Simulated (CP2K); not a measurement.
**BLYP-D3(BJ)/DZVP-MOLOPT-SR-GTH (core potential) run of BHF2 (SMILES FBF)**

What is the vertical ionisation energy of BHF2 at BLYP-D3(BJ)/DZVP-MOLOPT-SR-GTH (core potential)? 

The calculation is run with CP2K 2026.2.

3 further runs of the same task are left out: 3 set aside as unsound or not needed.

## Step 1: The structure to begin with

BHF2 has 4 atoms, charge 0, and is taken as a singlet. SMILES: `FBF`. The coordinates come from a PBE0-D4/def2-TZVP relaxation.

Bond lengths: F1–B2 1.313 Å, B2–F3 1.313 Å, B2–H4 1.191 Å. Angles: F1–B2–F3 118.1°, F1–B2–H4 121.0°, F3–B2–H4 121.0°.

## Step 2: The energy at BLYP-D3(BJ)/DZVP-MOLOPT-SR-GTH (core potential)

The input, mol.inp:

```
&GLOBAL
  PROJECT_NAME mol
  RUN_TYPE ENERGY
  PRINT_LEVEL MEDIUM
&END GLOBAL
&FORCE_EVAL
  METHOD QUICKSTEP
  &DFT
    BASIS_SET_FILE_NAME BASIS_MOLOPT
    POTENTIAL_FILE_NAME GTH_POTENTIALS
    CHARGE 0
    MULTIPLICITY 1
    &QS
      METHOD GPW
      EPS_DEFAULT 1.0E-10
    &END QS
    # plane-wave cutoff in Ry
    &MGRID
      CUTOFF 400
      REL_CUTOFF 50
      NGRIDS 4
    &END MGRID
    &POISSON
      PERIODIC NONE
      POISSON_SOLVER MULTIPOLE
    &END POISSON
    &SCF
      SCF_GUESS ATOMIC
      EPS_SCF 1.0E-06
      MAX_SCF 30
      &OT ON
        MINIMIZER DIIS
        PRECONDITIONER FULL_SINGLE_INVERSE
      &END OT
      &OUTER_SCF
        EPS_SCF 1.0E-06
        MAX_SCF 10
      &END OUTER_SCF
    &END SCF
    # exchange and correlation
    &XC
      &XC_FUNCTIONAL BLYP
      &END XC_FUNCTIONAL
      &VDW_POTENTIAL
        POTENTIAL_TYPE PAIR_POTENTIAL
        &PAIR_POTENTIAL
          TYPE DFTD3(BJ)
          PARAMETER_FILE_NAME dftd3.dat
          REFERENCE_FUNCTIONAL BLYP
          R_CUTOFF 15
        &END PAIR_POTENTIAL
      &END VDW_POTENTIAL
    &END XC
    &PRINT
      &MOMENTS
        PERIODIC F
        REFERENCE COM
        MAX_MOMENT 1
      &END MOMENTS
      &MO_CUBES
        NLUMO 1
        NHOMO -1
        WRITE_CUBE F
      &END MO_CUBES
      &HIRSHFELD OFF
      &END HIRSHFELD
    &END PRINT
  &END DFT
  &SUBSYS
    # box in angstrom
    &CELL
      ABC [angstrom] 9.2 8.5 8.2
      PERIODIC NONE
    &END CELL
    &COORD
      SCALED T
      F    0.62226630   0.57880588   0.43533537
      B    0.49659239   0.52140588   0.48254268
      F    0.37773370   0.58725294   0.42594512
      H    0.49060326   0.41274706   0.57405488
    &END COORD
    &KIND F
      BASIS_SET DZVP-MOLOPT-SR-GTH-q7
      POTENTIAL GTH-BLYP-q7
    &END KIND
    &KIND B
      BASIS_SET DZVP-MOLOPT-SR-GTH-q3
      POTENTIAL GTH-BLYP-q3
    &END KIND
    &KIND H
      BASIS_SET DZVP-MOLOPT-SR-GTH-q1
      POTENTIAL GTH-BLYP-q1
    &END KIND
  &END SUBSYS
&END FORCE_EVAL
```

Run with:

```
OMP_NUM_THREADS=1 cp2k.psmp mol.inp > mol.out
```

Log:

```text
CP2K| version string:                                       CP2K version 2026.2
[...]
 GLOBAL| Method name                                                        CP2K
[...]
 GLOBAL| Run type                                                         ENERGY
[...]
 DFT| Spin restricted Kohn-Sham (RKS) calculation                            RKS
 DFT| Multiplicity                                                             1
[...]
 DFT| Charge                                                                   0
[...]
 FUNCTIONAL| BECKE88:
 FUNCTIONAL| LYP:
[...]
 QS| Method:                                                                 GPW
[...]
 QS| Density cutoff [a.u.]:                                                200.0
[...]
 QS| Relative density cutoff [a.u.]:                                        25.0
[...]
                             - Atoms:                                          4
[...]
                             - Spherical basis functions:                     44
[...]
 Number of electrons:                                                         18
[...]
     1 OT DIIS     0.80E-01    0.5     0.27784486       -50.7380715486 -5.07E+01
[...]
    21 OT DIIS     0.80E-01    0.6     0.00000074       -51.9934833654 -7.40E-11
  *** SCF run converged in    21 steps ***
[...]
  Overlap energy of the core charge distribution:               0.00000504460888
  Self energy of the core charge distribution:               -136.67749088127917
  Core Hamiltonian energy:                                     38.95287799402161
  Hartree energy:                                              56.49689695251818
  Exchange-correlation energy:                                -10.76358047886899
  Dispersion energy:                                           -0.00219199642356
  Total energy:                                               -51.99348336542305
[...]
                     Mulliken Population Analysis
 #  Atom  Element  Kind  Atomic population                           Net charge
       1     F        1          7.181866                             -0.181866
       2     B        2          2.703383                              0.296617
       3     F        1          7.181467                             -0.181467
       4     H        3          0.933284                              0.066716
 # Total charge                             18.000000                  0.000000
[...]
  Dipole moment [Debye]
    X= -0.3931998E-01 Y= -0.6569975E+00 Z=  0.5330442E+00  Total=      0.8469521
[...]
 HOMO - LUMO gap [eV] :    7.877039
 ENERGY| Total FORCE_EVAL ( QS ) energy [hartree]            -51.993483365423046
[...]
```

Wall time 14 s (1 thread of Arm Neoverse V1, shared host); peak memory 0.6 GiB.

## Step 3: The doublet cation

The input, molecule.xyz:

```xyz
4

F      1.154300     0.456900    -0.361900
B     -0.001900    -0.031000     0.025200
F     -1.095400     0.528700    -0.438900
H     -0.057000    -0.954600     0.775600
```

The input, job.inp:

```
&GLOBAL
  PROJECT job
  RUN_TYPE ENERGY
  PRINT_LEVEL MEDIUM
&END GLOBAL
&FORCE_EVAL
  METHOD Quickstep
  &DFT
    BASIS_SET_FILE_NAME BASIS_MOLOPT
    POTENTIAL_FILE_NAME GTH_POTENTIALS
    CHARGE 1
    MULTIPLICITY 2
    UKS T
    ! Quickstep
    &QS
      METHOD GPW
      EPS_DEFAULT 1.0E-10
    &END QS
    &MGRID
      CUTOFF 400
      REL_CUTOFF 50
      NGRIDS 4
    &END MGRID
    &POISSON
      PERIODIC NONE
      POISSON_SOLVER MULTIPOLE
    &END POISSON
    ! self-consistent field
    &SCF
      SCF_GUESS ATOMIC
      EPS_SCF 1.0E-06
      MAX_SCF 50
      &OT
        MINIMIZER DIIS
        PRECONDITIONER FULL_ALL
      &END OT
      &OUTER_SCF
        EPS_SCF 1.0E-06
        MAX_SCF 8
      &END OUTER_SCF
    &END SCF
    ! exchange and correlation
    &XC
      &XC_FUNCTIONAL BLYP
      &END XC_FUNCTIONAL
      &VDW_POTENTIAL
        POTENTIAL_TYPE PAIR_POTENTIAL
        &PAIR_POTENTIAL
          TYPE DFTD3(BJ)
          PARAMETER_FILE_NAME dftd3.dat
          REFERENCE_FUNCTIONAL BLYP
          R_CUTOFF 15
        &END PAIR_POTENTIAL
      &END VDW_POTENTIAL
    &END XC
    ! extra output
    &PRINT
      &MOMENTS
        PERIODIC F
        REFERENCE COM
        MAX_MOMENT 1
      &END MOMENTS
      &MO_CUBES
        NLUMO 5
        NHOMO -1
        WRITE_CUBE F
      &END MO_CUBES
      &HIRSHFELD OFF
      &END HIRSHFELD
    &END PRINT
  &END DFT
  &SUBSYS
    &CELL
      ABC 9.2 8.5 8.2
      PERIODIC NONE
    &END CELL
    &TOPOLOGY
      COORD_FILE_NAME molecule.xyz
      COORD_FILE_FORMAT XYZ
      &CENTER_COORDINATES
      &END CENTER_COORDINATES
    &END TOPOLOGY
    &KIND F
      BASIS_SET DZVP-MOLOPT-SR-GTH-q7
      POTENTIAL GTH-BLYP-q7
    &END KIND
    &KIND B
      BASIS_SET DZVP-MOLOPT-SR-GTH-q3
      POTENTIAL GTH-BLYP-q3
    &END KIND
    &KIND H
      BASIS_SET DZVP-MOLOPT-SR-GTH-q1
      POTENTIAL GTH-BLYP-q1
    &END KIND
  &END SUBSYS
&END FORCE_EVAL
```

Run with:

```
OMP_NUM_THREADS=1 cp2k.psmp job.inp > job.out
```

Log (excerpt; [...] marks lines left out):

```text
CP2K| version string:                                       CP2K version 2026.2
[...]
 GLOBAL| Method name                                                        CP2K
[...]
 GLOBAL| Run type                                                         ENERGY
[...]
 DFT| Spin unrestricted (spin-polarized) Kohn-Sham calculation               UKS
 DFT| Multiplicity                                                             2
[...]
 DFT| Charge                                                                   1
[...]
 FUNCTIONAL| BECKE88:
 FUNCTIONAL| LYP:
[...]
 QS| Method:                                                                 GPW
[...]
 QS| Density cutoff [a.u.]:                                                200.0
[...]
 QS| Relative density cutoff [a.u.]:                                        25.0
[...]
                             - Atoms:                                          4
[...]
                             - Spherical basis functions:                     44
[...]
 Number of electrons:                                                          9
[...]
     1 OT DIIS     0.15E+00    1.1     0.16621848       -49.9342953708 -4.99E+01
[...]
    47 OT DIIS     0.15E+00    1.2     0.00000088       -51.4990080918 -3.77E-10
  *** SCF run converged in    47 steps ***
[...]
  Overlap energy of the core charge distribution:               0.00000504460622
  Self energy of the core charge distribution:               -136.67749088127917
  Core Hamiltonian energy:                                     38.34751337330224
  Hartree energy:                                              57.18251131738808
  Exchange-correlation energy:                                -10.34935494936249
  Dispersion energy:                                           -0.00219199641425
  Total energy:                                               -51.49900809175939
[...]
                     Mulliken Population Analysis
 #  Atom  Element  Kind  Atomic population (alpha,beta) Net charge  Spin moment
       1     F        1         3.610644     3.334560     0.054797     0.276084
       2     B        2         1.213812     1.102296     0.683892     0.111516
       3     F        1         3.610350     3.334900     0.054750     0.275450
[...]
  Dipole moment [Debye]
    X= -0.1574378E+00 Y= -0.2642425E+01 Z=  0.2146554E+01  Total=      3.4080628
[...]
 HOMO - LUMO gap [eV] :    0.857186
 ENERGY| Total FORCE_EVAL ( QS ) energy [hartree]            -51.499008091759393
[...]
```

Run time: 60 s. Hardware: 1 thread of Arm Neoverse V1, shared host; peak memory 0.76 GiB.

## Step 4: Summary of results

Level: BLYP-D3(BJ)/DZVP-MOLOPT-SR-GTH (core potential).

```
                                          quantity         value
                        singlet BHF2: total energy  -51.99348 Eh
                       singlet BHF2: dipole moment        0.85 D
                         singlet BHF2: HOMO energy      -9.04 eV
                         singlet BHF2: LUMO energy      -1.16 eV
                       singlet BHF2: HOMO–LUMO gap       7.88 eV
                   singlet BHF2: dispersion energy  -5.76 kJ/mol
                      doublet cation: total energy  -51.49901 Eh
doublet cation: HOMO energy (highest over α and β)     -18.71 eV
 doublet cation: LUMO energy (lowest over α and β)     -17.85 eV
                 doublet cation: dispersion energy  -5.76 kJ/mol
                              doublet cation: ⟨S²⟩         0.753
vertical ionisation energy (to the doublet cation)     13.455 eV
```

**Reading.** Removing an electron at fixed nuclei costs 13.46 eV (310 kcal/mol). −ε(HOMO) before ionisation, 9.04 eV, is 4.42 eV below this ionisation energy.
